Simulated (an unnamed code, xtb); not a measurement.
## Ranking isomers of C3HF3

4 gas-phase structures of C3HF3, found in a search over its isomers (lower ones may exist). Each was relaxed with GFN2-xTB:

A. `FC=C=C(F)F`, a singlet
B. `FC1=CC1(F)F`, a singlet
C. `FC#CC(F)F`, a singlet
D. `C#CC(F)(F)F`, a singlet

**Question.** Make a reasoned guess at their ranking by r2SCAN-D4/def2-SVP single-point energy.

**Answer.** Calculated order at r2SCAN-D4/def2-SVP: D (0.0), A (10.7), B (19.5), C (25.4) kcal/mol.

Energies above the lowest of each column, in kcal/mol; the last columns are at B3LYP/6-31G* geometries and were run for some of them only (a dash: not run or not comparable):

```
structure  GFN2-xTB  HF/STO-3G  r2SCAN-D4/def2-SVP  B3LYP/6-31G*  CCSD(T)/def2-SVP + ΔMP2/def2-TZVPP
        D       0.0        0.0                 0.0           0.0                                 0.0
        A       4.7       14.0                10.7          11.1                                16.7
        B      17.6       18.9                19.5          22.1                                26.3
        C       6.8       13.3                25.4             –                                   –
```

Every level run on D puts it lowest or level with the lowest. Frequencies (B3LYP/6-31G*) were run for A, B, D alone. ΔMP2 is the change of the MP2 energy from the smaller to the larger basis.

Over these structures GFN2-xTB departs from r2SCAN-D4/def2-SVP by 6.0 kcal/mol on average once a common shift is removed. The r2SCAN-D4/def2-SVP energy: about 5.3 s on a shared host (unnamed code, xtb 6.7.1 (Pople sets with spherical d functions)).

Hardware for the timed runs behind this: one thread of AMD EPYC (Zen 3). The machines were shared with other jobs.
